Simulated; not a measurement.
Task: Name a neutral molecule of C, F, O, S and H with LUMO energy (PBE0/def2-TZVPP) between -0.30 and 0.00 eV and size of the dipole moment (B3LYP/def2-TZVPP) between 1.55 and 1.85 D (PBE0-D4/def2-TZVP geometry).

Result: `C=C(O)SCF` (-0.08 eV, 1.57 D). Other molecules can fit too; these were computed, each in one conformer that needn't be the lowest.

B3LYP here is the variant with VWN-RPA as its local correlation; programs differ in this.

Wall time of a run on this molecule: PBE0-D4/def2-TZVP relaxation, 26 s. It ran on 4 threads of Intel Xeon Platinum 8488C. Shared host; development build.
